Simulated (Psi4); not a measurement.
# C3H7 (methylethyl): UM06-L/6-311+G(d,p)

Aim: the energy change on altering one bond length of C3H7 (methylethyl) at UM06-L/6-311+G**, from 2 runs. 

The results are computed with Psi4 1.11.

2 further runs of the same task are left out: 2 set aside as unsound or not needed.

## 1. Starting point

The species is C3H7 (10 atoms), meant as a doublet with charge 0. As SMILES, `C[CH]C`. Geometry: relaxed at PBE0-D4/def2-TZVP.

Bond lengths: C1–C2 1.481 Å, C2–C3 1.481 Å, C1–H4 1.096 Å, C1–H5 1.092 Å, C1–H6 1.102 Å, C2–H7 1.084 Å, C3–H8 1.096 Å, C3–H9 1.092 Å, C3–H10 1.102 Å. Some angles: C1–C2–C3 120.7°, C1–C2–H7 119.0°, C3–C2–H7 119.0°, C2–C1–H4 111.4°, C2–C1–H5 112.2°, C2–C1–H6 111.9°, C2–C3–H8 111.4°, C2–C3–H9 112.2°, C2–C3–H10 111.9°, H4–C1–H5 108.1°.

## 2. Energy and gradient at UM06-L/6-311+G(d,p)

Contents of input.inp:

```
memory 1.6 GB

molecule geom {
  0 2
  C     -0.670800     0.774700    -0.789100
  C      0.422000    -0.150000    -0.409900
  C      0.462500    -0.759500     0.939200
  H     -1.652400     0.364700    -0.523700
  H     -0.672300     0.993600    -1.858600
  H     -0.593400     1.739600    -0.262500
  H      1.301400    -0.211400    -1.041000
  H     -0.510700    -1.180900     1.217600
  H      1.208800    -1.552900     1.010400
  H      0.704900    -0.018000     1.717600
  units angstrom
  symmetry c1
}

set reference uks
set puream true
set e_convergence 1e-09
set d_convergence 1e-08
set scf_type pk
set dft_radial_points 99
set dft_spherical_points 590
set maxiter 200

e_tot, wfn = gradient('m06-l/6-311+G**', return_wfn=True)
oeprop(wfn, 'WIBERG_LOWDIN_INDICES', 'QUADRUPOLE', 'DIPOLE')
```

Command:

```console
psi4 -n 1 input.inp input.out
```

input.out:

```text
[...]
  Running in c1 symmetry.
[...]
  Nuclear repulsion =   75.722075135983431
[...]
  Multiplicity = 2
[...]
  Nalpha       = 13
  Nbeta        = 12
[...]
    Number of basis functions: 108
[...]
   @UKS iter   1:  -117.97614455960849   -2.34417e-01   8.88194e-03 ADIIS/DIIS
[...]
   @UKS iter  14:  -118.48853837220879   -7.10543e-13   3.19363e-09 DIIS
[...]
   @S^2 Observed:                7.566054094E-01
[...]
  @UKS Final Energy:  -118.48853837220879
   => Energetics <=
    Nuclear Repulsion Energy =             75.7220751359834310
    One-Electron Energy =                -307.4338071009300961
    Two-Electron Energy =                 132.1171078099601743
    DFT Exchange-Correlation Energy =     -18.8939142172223065
    Empirical Dispersion Energy =           0.0000000000000000
    VV10 Nonlocal Energy =                  0.0000000000000000
    Total Energy =                       -118.4885383722087937
[...]
  -Total Gradient:
     Atom            X                  Y                   Z
    ------   -----------------  -----------------  -----------------
       1       -0.001349569463     0.000421197434     0.000013620655
       2        0.001048650933     0.000572540519    -0.000233301974
       3       -0.000535746153    -0.000657814602     0.001099361427
       4        0.000588602314    -0.000354876578    -0.000001278449
       5        0.000539863833    -0.000483705574     0.000030967851
       6        0.000700844008    -0.000434088158     0.000276676729
       7       -0.001249868369    -0.000039090504     0.000789514387
       8        0.000144450369     0.000197558157    -0.000614292106
       9        0.000013565412     0.000218206273    -0.000690858405
      10        0.000043660957     0.000483532676    -0.000701775918
[...]
 Multipole Moments:
 ------------------------------------------------------------------------------------
     Multipole            Electronic (a.u.)      Nuclear  (a.u.)        Total (a.u.)
 ------------------------------------------------------------------------------------
 L = 1.  Multiply by 2.5417464519 to convert [e a0] to [Debye]
 Dipole X            :          0.5538154           -0.5583694           -0.0045539
 Dipole Y            :         -0.2887474            0.3521359            0.0633884
 Dipole Z            :         -0.6195661            0.6788225            0.0592563
 Magnitude           :                                                    0.0868916
 L = 2.  Multiply by 1.3450342976 to convert [e a0^2] to [Debye ang]
 Quadrupole XX       :        -59.8395980           44.4835990          -15.3559990
 Quadrupole XY       :         33.5605406          -33.7236602           -0.1631196
[...]
```

It took 91 s on 1 thread of Intel Xeon 6975P-C (Granite Rapids), shared host; peak memory 0.61 GiB.

## 3. The distorted shape: the energy at UM06-L/6-311+G(d,p)

Contents of c3h7.xyz:

```xyz
10
C3H7
C     -1.267827     1.409406    -0.846059
C     -0.175027     0.484706    -0.466859
C     -0.134527    -0.124794     0.882241
H     -2.249427     0.999406    -0.580659
H     -1.269327     1.628306    -1.915559
H     -1.190427     2.374306    -0.319459
H      0.704373     0.423306    -1.097959
H     -1.107727    -0.546194     1.160641
H      1.208800    -1.552900     1.010400
H      0.107873     0.616706     1.660641
```

Contents of run.py:

```python
import psi4

psi4.set_memory('1600 MB')
psi4.set_num_threads(1)
psi4.core.set_output_file('c3h7.out', False)

with open('c3h7.xyz') as f:
    atoms = ''.join(f.readlines()[2:])
mol = psi4.geometry('0 2\n' + atoms + 'symmetry c1\nno_reorient\nno_com')

psi4.set_options({
    'basis': '6-311+G**',
    'reference': 'uks',
    'puream': True,
    'e_convergence': 1e-09,
    'd_convergence': 1e-08,
    'scf_type': 'pk',
    'dft_radial_points': 99,
    'dft_spherical_points': 590,
    'maxiter': 200,
})

E, wfn = psi4.energy('m06-l', return_wfn=True)
print(f'm06-l energy: {E:.10f} Eh')
```

Command:

```console
python run.py
```

c3h7.out:

```text
[...]
  Running in c1 symmetry.
[...]
  Nuclear repulsion =   73.606337203305316
[...]
  Multiplicity = 2
[...]
  Nalpha       = 13
  Nbeta        = 12
[...]
    Number of basis functions: 108
[...]
   @UKS iter   1:  -117.61005359685319   -4.05509e-02   9.91950e-03 DIIS/ADIIS
[...]
   @UKS iter  18:  -118.36411408980410   -1.29319e-12   6.90593e-09 DIIS
[...]
   @S^2 Observed:                7.846785229E-01
[...]
    Orbital Energies [Eh]
    ---------------------
    Alpha Occupied:
       1A    -10.095425     2A    -10.069032     3A    -10.058372
       4A     -0.761977     5A     -0.654570     6A     -0.544443
       7A     -0.419127     8A     -0.404401     9A     -0.381854
      10A     -0.364538    11A     -0.332205    12A     -0.259897
      13A     -0.170070
    Alpha Virtual:
      14A     -0.085466    15A      0.012785    16A      0.029703
      17A      0.040441    18A      0.043298    19A      0.064887
      20A      0.077360    21A      0.084691    22A      0.088927
      23A      0.102927    24A      0.114768    25A      0.133139
[...]
  @UKS Final Energy:  -118.36411408980410
   => Energetics <=
    Nuclear Repulsion Energy =             73.6063372033053156
    One-Electron Energy =                -302.9065558282675852
    Two-Electron Energy =                 129.6473823306989743
    DFT Exchange-Correlation Energy =     -18.7112777955408056
    Empirical Dispersion Energy =           0.0000000000000000
    VV10 Nonlocal Energy =                  0.0000000000000000
    Total Energy =                       -118.3641140898041044
[...]
 Multipole Moments:
 ------------------------------------------------------------------------------------
     Multipole            Electronic (a.u.)      Nuclear  (a.u.)        Total (a.u.)
 ------------------------------------------------------------------------------------
 L = 1.  Multiply by 2.5417464519 to convert [e a0] to [Debye]
 Dipole X            :         24.7062186          -25.0580481           -0.3518295
 Dipole Y            :        -27.0155190           27.5122279            0.4967088
 Dipole Z            :          4.9037839           -5.0380401           -0.1342562
 Magnitude           :                                                    0.6233205
[...]
```

On the terminal:

```text
m06-l energy: -118.3641140898 Eh
```

It took 1.7 min on 1 thread of Intel Xeon 6975P-C (Granite Rapids), shared host; peak memory 0.61 GiB.

## 4. Outcome

Level: UM06-L/6-311+G**.

| quantity | value |
| --- | --- |
| first shape: total energy | -118.48854 Eh |
| first shape: dipole moment | 0.22 D |
| first shape: HOMO energy (highest over α and β) | -4.26 eV |
| first shape: LUMO energy (lowest over α and β) | -1.51 eV |
| first shape: ⟨S²⟩ | 0.757 |
| first shape: largest force on an atom | 0.076 eV/Å |
| distorted shape: total energy | -118.36411 Eh |
| distorted shape: dipole moment | 1.58 D |
| distorted shape: HOMO energy (highest over α and β) | -4.63 eV |
| distorted shape: LUMO energy (lowest over α and β) | -2.47 eV |
| distorted shape: ⟨S²⟩ | 0.785 |
| energy change with the C3–H9 bond stretched from 1.092 to 1.965 Å | 3.386 eV |

In words: With the C3–H9 bond stretched from 1.092 to 1.965 Å the energy rises by 3.39 eV (327 kJ/mol). The first shape isn't relaxed at this level, so the change isn't measured from a minimum.
